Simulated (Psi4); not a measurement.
# FNO-CCSD(T)/def2-TZVP (occ tolerance 1e-06, sweep point 6) run of NaSH (SMILES [Na][SH]), part 2 of 2

Psi4 1.11. Earlier steps stand in the parts before.

## (3) The distorted shape at the same level

File job.py:

```python
import psi4

psi4.set_memory('1600 MB')
psi4.set_num_threads(1)
psi4.core.set_output_file('run.log', False)

molecule = psi4.geometry("""
Na     1.741607     0.401671     0.987256
S     -0.329293     1.287671    -0.038844
H     -0.985700    -0.537400    -0.592500
symmetry c1
""")

psi4.set_options({
    'basis': 'def2-TZVP',
    'puream': True,
    'scf_type': 'pk',
    'num_frozen_docc': 6,
    'occ_tolerance': 1e-06,
})

energy_value = psi4.energy('fno-ccsd(t)')
print(f'total energy {energy_value:.8f} hartree = {energy_value * 27.211386:.5f} eV')
for k, v in sorted(psi4.core.scalar_variables().items()):
    print(f'{k:45s} {v:18.10f}')
```

Started as:

```bash
$ python job.py
```

run.log:

```text
=> Loading Basis Set <=

    Name: DEF2-TZVP
    Role: ORBITAL
    Keyword: BASIS

         ---------------------------------------------------------
                                   SCF
                              RHF Reference
                        1 Threads,   1525 MiB Core
         ---------------------------------------------------------

  ==> Geometry <==

    Molecular point group: c1
    Full point group: Cs

    Geometry (in Angstrom), charge = 0, multiplicity = 1:

       Center              X                  Y                   Z               Mass
    ------------   -----------------  -----------------  -----------------  -----------------
         NA           1.376079050615    -0.491427924955     0.000000000000    22.989769282000
         S           -0.933546277845     0.398591660300     0.000000000000    31.972071174400
         H           -1.774446744627    -1.434759281553    -0.000000000000     1.007825032230

  Running in c1 symmetry.

  Rotational constants: A =      4.27500  B =      0.20229  C =      0.19315 [cm^-1]
  Rotational constants: A = 128161.32122  B =   6064.53684  C =   5790.53146 [MHz]
  Nuclear repulsion =   43.595390047403058

  Charge       = 0
  Multiplicity = 1
  Electrons    = 28
  Nalpha       = 14
  Nbeta        = 14

  ==> Algorithm <==

  SCF Algorithm Type is PK.
  DIIS enabled.
  MOM disabled.
  Fractional occupation disabled.
  Guess Type is SAD.
  Energy threshold   = 1.00e-08
  Density threshold  = 1.00e-08
  Integral threshold = 1.00e-12

  ==> Primary Basis <==

  Basis Set: DEF2-TZVP
    Blend: DEF2-TZVP
    Number of shells: 29
    Number of basis functions: 75
    Number of Cartesian functions: 83
    Spherical Harmonics?: true
    Max angular momentum: 3

  ==> Integral Setup <==

  Using in-core PK algorithm.
   Calculation information:
      Number of atoms:                   3
      Number of AO shells:              29
      Number of primitives:             58
      Number of atomic orbitals:        83
      Number of basis functions:        75

      Integral cutoff                 1.00e-12
      Number of threads:                 1

  Performing in-core PK
  Using 8125350 doubles for integral storage.
  We computed 87234 shell quartets total.
  Whereas there are 94830 unique shell quartets.

  ==> DiskJK: Disk-Based J/K Matrices <==

    J tasked:                  Yes
    K tasked:                  Yes
    wK tasked:                  No
    Memory [MiB]:             1144
    Schwarz Cutoff:          1E-12

  Minimum eigenvalue in the overlap matrix is 1.2048214229E-02.
  Reciprocal condition number of the overlap matrix is 3.0290837749E-03.
    Using symmetric orthogonalization.

  ==> Pre-Iterations <==

  SCF Guess: Superposition of Atomic Densities via on-the-fly atomic UHF (no occupation information).

   -------------------------
    Irrep   Nso     Nmo
   -------------------------
     A         75      75
   -------------------------
    Total      75      75
   -------------------------

  ==> Iterations <==

                        Total Energy        Delta E     RMS |[F,P]|

   @RHF iter SAD:  -559.21763577738511   -5.59218e+02   0.00000e+00
   @RHF iter   1:  -559.78557077201935   -5.67935e-01   5.65581e-03 DIIS/ADIIS
   @RHF iter   2:  -559.87490162434347   -8.93309e-02   3.79157e-03 DIIS/ADIIS
   @RHF iter   3:  -559.92038226427474   -4.54806e-02   3.59562e-04 DIIS/ADIIS
   @RHF iter   4:  -559.92162719010457   -1.24493e-03   1.11481e-04 DIIS/ADIIS
   @RHF iter   5:  -559.92179254049893   -1.65350e-04   3.35182e-05 DIIS
   @RHF iter   6:  -559.92180917809571   -1.66376e-05   1.19719e-05 DIIS
   @RHF iter   7:  -559.92181154806860   -2.36997e-06   4.61287e-06 DIIS
   @RHF iter   8:  -559.92181208635964   -5.38291e-07   2.37206e-06 DIIS
   @RHF iter   9:  -559.92181226443824   -1.78079e-07   7.52497e-07 DIIS
   @RHF iter  10:  -559.92181228111610   -1.66779e-08   1.86588e-07 DIIS
   @RHF iter  11:  -559.92181228185223   -7.36122e-10   4.26045e-08 DIIS
   @RHF iter  12:  -559.92181228188167   -2.94449e-11   1.20763e-08 DIIS
   @RHF iter  13:  -559.92181228188326   -1.59162e-12   3.58590e-09 DIIS
  Energy and wave function converged.

  ==> Post-Iterations <==

    Orbital Energies [Eh]
    ---------------------

    Doubly Occupied:

       1A    -91.888871     2A    -40.498878     3A     -8.887994
       4A     -6.568766     5A     -6.567473     6A     -6.567218
       7A     -2.820886     8A     -1.543533     9A     -1.543295
      10A     -1.543055    11A     -0.798399    12A     -0.355043
      13A     -0.315859    14A     -0.298801

    Virtual:

      15A     -0.015733    16A      0.043830    17A      0.048025
      18A      0.061985    19A      0.096409    20A      0.113850
      21A      0.214801    22A      0.215273    23A      0.245819
      24A      0.259998    25A      0.268827    26A      0.294455
      27A      0.303724    28A      0.372493    29A      0.458988
      30A      0.518647    31A      0.545258    32A      0.560846
      33A      0.626297    34A      0.646090    35A      0.702608
      36A      0.723704    37A      0.758050    38A      1.049448
      39A      1.198053    40A      1.199195    41A      1.202221
      42A      1.204870    43A      1.287957    44A      1.426420
      45A      1.434933    46A      1.436433    47A      1.658435
      48A      1.702576    49A      1.733772    50A      1.899242
      51A      1.901369    52A      1.932130    53A      1.953304
      54A      1.971456    55A      2.024284    56A      2.051827
      57A      2.078354    58A      2.084579    59A      2.098520
      60A      2.169224    61A      2.210093    62A      2.215427
      63A      2.360666    64A      2.495502    65A      2.972596
      66A      3.911868    67A      6.151618    68A      6.152837
      69A      6.166155    70A      6.167808    71A      6.231115
      72A      9.611840    73A      9.660427    74A      9.668042
      75A     19.111094

    Final Occupation by Irrep:
              A
    DOCC [    14 ]
    NA   [    14 ]
    NB   [    14 ]

  @RHF Final Energy:  -559.92181228188326

   => Energetics <=

    Nuclear Repulsion Energy =             43.5953900474030576
    One-Electron Energy =                -866.6382637730721399
    Two-Electron Energy =                 263.1210614437858908
    Total Energy =                       -559.9218122818831489

Computation Completed

Properties will be evaluated at   0.000000,   0.000000,   0.000000 [a0]

Properties computed using the SCF density matrix

 Multipole Moments:

 ------------------------------------------------------------------------------------
     Multipole            Electronic (a.u.)      Nuclear  (a.u.)        Total (a.u.)
 ------------------------------------------------------------------------------------

 L = 1.  Multiply by 2.5417464519 to convert [e a0] to [Debye]
 Dipole X            :          6.4353283           -2.9750292            3.4602992
 Dipole Y            :         -0.1440288           -0.8749430           -1.0189718
 Dipole Z            :         -0.0000000           -0.0000000           -0.0000000
 Magnitude           :                                                    3.6072114

 ------------------------------------------------------------------------------------

	total time  =          1 seconds =       0.02 minutes
 MINTS: Wrapper to libmints.

   Calculation information:
      Number of threads:                 1
      Number of atoms:                   3
      Number of AO shells:              29
      Number of SO shells:              29
      Number of primitives:             58
      Number of atomic orbitals:        83
      Number of basis functions:        75

      Number of irreps:                  1
      Integral cutoff                 1.00e-12
      Number of functions per irrep: [  75 ]

 OEINTS: Overlap, kinetic, potential, dipole, and quadrupole integrals
         stored in file 35.

      Computing two-electron integrals...done
      Computed 1800450 non-zero two-electron integrals.
        Stored in file 33.

        *******************************************************
        *                                                     *
        *               Frozen Natural Orbitals               *
        *                                                     *
        *******************************************************

        ==> Transform (OV|OV) integrals <==

	Presorting SO-basis two-electron integrals.
	Sorting File: SO Ints (nn|nn) nbuckets = 1
	Constructing frozen core operators
	Starting first half-transformation.
	Sorting half-transformed integrals.
	First half integral transformation complete.
	Starting second half-transformation.
	Two-electron integral transformation complete.

        ==> Build MP2 amplitudes, OPDM, and NOs <==

        OS MP2 correlation energy:            -0.268856898267
        SS MP2 correlation energy:            -0.086986223247
        MP2 correlation energy:               -0.355843121514
      * MP2 total energy:                   -560.277655403398

        Cutoff for significant NO occupancy: 1.000e-06

        No. virtuals per irrep (original):  [  61 ]
        No. virtuals per irrep (truncated): [  61 ]

        Retaining 61 of 61 virtual orbitals.

	total time  =          0 seconds =       0.00 minutes

        ==> Transform all two-electron integrals <==

	Presorting SO-basis two-electron integrals.
	Sorting File: SO Ints (nn|nn) nbuckets = 1
	Constructing frozen core operators
	Starting first half-transformation.
	Sorting half-transformed integrals.
	First half integral transformation complete.
	Starting second half-transformation.
	Two-electron integral transformation complete.

	total time  =          1 seconds =       0.02 minutes

        **********************************************************
        *                                                        *
        *                   CCSD Integral Sort                   *
        *                                                        *
        **********************************************************

        CC integral sort will use                    163.69 mb

        Number of (ab|cd) temporary files:                2
        Number of (ab|ci) temporary files:                3
        Starting temporary file number:                 270

        Initial sort........done.

        Sort (IJ|KL)........done.
        Sort (IJ|KA) 1/2....done.
        Sort (IJ|KA) 2/2....done.
        Sort (IA|JB)........done.
        Sort (IJ|AB)........done.
        Sort (IA|BC) 1/3....done.
        Sort (IA|BC) 2/3....done.
        Sort (IA|BC) 3/3....done.
        Sort (AB|CD) 1/2....done.
        Sort (AB|CD) 2/2....done.

	total time  =          0 seconds =       0.00 minutes

        *****************************************************
        *                                                   *
        *                       CCSD                        *
        *                                                   *
        *****************************************************

  ==> Input parameters <==

        Freeze core orbitals?                 yes
        Use frozen natural orbitals?          yes
        r_convergence:                  1.000e-07
        e_convergence:                  1.000e-06
        Number of DIIS vectors:                 8
        Number of frozen core orbitals:         6
        Number of active occupied orbitals:     8
        Number of active virtual orbitals:     61
        Number of frozen virtual orbitals:      0

  ==> Memory <==

        available memory =                           1525.88 mb
        minimum memory requirements for CCSD =          5.52 mb
        (T) algorithm:                                  3.90 mb (low-memory)
        memory requirements for CCSD(T) =               3.90 mb

  ==> Define tiling <==

        v(ab,cd) diagrams will be evaluated in   1 blocks.
        v(ab,ci) diagrams will be evaluated in   1 blocks over ov2.
        v(ab,ci) diagrams will be evaluated in   1 blocks over ov.

  Allocate cpu memory (    32.80 mb).....done.
  Initialize cpu memory..................done.

  ==> MP4(SDQ) <==

        1st-order doubles amplitudes...............done.
        MP2 energy.................................done.
        MP3 energy.................................done.
        2nd-order singles and doubles amplitudes...done.
        MP4(SD)....................................done.
        MP4(Q).....................................done.

  Begin singles and doubles coupled cluster iterations

   Iter  DIIS          Energy       d(Energy)          |d(T)|     time
      0   0 1   -0.3846212271   -0.3846212271    0.0252158858        1
      1   1 1   -0.3866260083   -0.0020047812    0.0146454980        0
      2   2 1   -0.3885171287   -0.0018911204    0.0082633115        0
      3   3 1   -0.3886335288   -0.0001164000    0.0024418084        0
      4   4 1   -0.3885589656    0.0000745631    0.0009880815        0
      5   5 1   -0.3885435004    0.0000154652    0.0003910714        0
      6   6 1   -0.3885554540   -0.0000119536    0.0001741411        0
      7   7 1   -0.3885596339   -0.0000041798    0.0000892778        0
      8   8 1   -0.3885576135    0.0000020203    0.0000535647        1
      9   8 2   -0.3885568197    0.0000007938    0.0000251166        0
     10   8 3   -0.3885570435   -0.0000002237    0.0000135275        0
     11   8 4   -0.3885573888   -0.0000003453    0.0000063343        0
     12   8 5   -0.3885573961   -0.0000000073    0.0000019117        0
     13   8 6   -0.3885573780    0.0000000181    0.0000007335        0
     14   8 7   -0.3885573722    0.0000000057    0.0000002877        0
     15   8 8   -0.3885573681    0.0000000042    0.0000001274        1
     16   8 1   -0.3885573675    0.0000000006    0.0000000581        0

  CCSD iterations converged!

        T1 diagnostic:                         0.017341751115
        D1 diagnostic:                         0.055563094898

        OS MP2 FNO correction:                -0.000000000000
        SS MP2 FNO correction:                 0.000000000000
        MP2 FNO correction:                   -0.000000000000

        OS MP2 correlation energy:            -0.268856898267
        SS MP2 correlation energy:            -0.086986223247
        MP2 correlation energy:               -0.355843121514
      * MP2 total energy:                   -560.277655403398

        OS MP2.5 correlation energy:          -0.283287008604
        SS MP2.5 correlation energy:          -0.086374911071
        MP2.5 correlation energy:             -0.369661919675
      * MP2.5 total energy:                 -560.291474201558

        OS MP3 correlation energy:            -0.297717118940
        SS MP3 correlation energy:            -0.085763598895
        MP3 correlation energy:               -0.383480717836
      * MP3 total energy:                   -560.305292999719

        OS MP4(SDQ) correlation energy:       -0.303845880172
        SS MP4(SDQ) correlation energy:       -0.079290961876
        MP4(SDQ) correlation energy:          -0.387922076223
      * MP4(SDQ) total energy:              -560.309734358106

        OS CCSD correlation energy:           -0.305408268579
        SS CCSD correlation energy:           -0.083149098914
        CCSD correlation energy:              -0.388557367493
      * CCSD total energy:                  -560.310369649376

  Total time for CCSD iterations:        1.05 s (user)
                                         0.32 s (system)
                                            3 s (total)

  Time per iteration:                    0.06 s (user)
                                         0.02 s (system)
                                         0.19 s (total)

	total time  =          3 seconds =       0.05 minutes

        ==> Resort (ov|vv) integrals for low-memory (T) computation <==

        *******************************************************
        *                                                     *
        *                      CCSD(T)                        *
        *                                                     *
        *******************************************************

        Using low-memory algorithm.

        num_threads:                      1
        available memory:        1525.88 mb
        memory requirements:        3.90 mb

        Number of abc combinations: 39711

        Computing (T) correction...

        % complete  total time
              10.0         0 s
              20.0         0 s
              30.0         0 s
              40.0         1 s
              50.0         1 s
              60.0         1 s
              70.0         1 s
              80.0         1 s
              90.0         2 s

        (T) energy                            -0.013546724670

        CCSD(T) correlation energy            -0.402104092163
      * CCSD(T) total energy                -560.323916374046

	total time  =          2 seconds =       0.03 minutes
```

It took 7.5 s on 1 thread of AMD EPYC 9R45 (Zen 5), shared host; peak memory 0.43 GiB.

## (4) What came out

This closing draws on all 2 parts.

Level: FNO-CCSD(T)/def2-TZVP (occ tolerance 1e-06, sweep point 6), 6 core orbitals frozen.

| quantity | value |
| --- | --- |
| first shape: total energy | -560.39830 Eh |
| first shape: HOMO energy (Hartree–Fock orbitals) | -7.73 eV |
| first shape: LUMO energy (Hartree–Fock orbitals) | -0.38 eV |
| first shape: HOMO–LUMO gap (Hartree–Fock orbitals) | 7.36 eV |
| first shape: correlation energy (6 core orbitals frozen) | -386.0 mEh |
| first shape: (T) correction | -10.92 mEh |
| first shape: T1 diagnostic | 0.009 |
| distorted shape: total energy | -560.32392 Eh |
| distorted shape: HOMO energy (Hartree–Fock orbitals) | -8.13 eV |
| distorted shape: LUMO energy (Hartree–Fock orbitals) | -0.43 eV |
| distorted shape: HOMO–LUMO gap (Hartree–Fock orbitals) | 7.70 eV |
| distorted shape: correlation energy (6 core orbitals frozen) | -402.1 mEh |
| distorted shape: (T) correction | -13.55 mEh |
| distorted shape: T1 diagnostic | 0.017 |
| energy change with the S2–H3 bond stretched from 1.345 to 2.017 Å | 2.024 eV |

**Reading.** One bond (distorted shape) is far stretched, which a spin-restricted single reference describes badly; perturbation theory on it can break down and give far too much correlation. With the S2–H3 bond stretched from 1.345 to 2.017 Å the energy rises by 2.02 eV (47 kcal/mol). The first shape isn't relaxed at this level, so the change isn't measured from a minimum. A restricted reference can't describe the breaking bond well at this length. The triples (first shape) make up 2.8 % of the correlation energy. The triples (distorted shape) make up 3.4 % of the correlation energy.
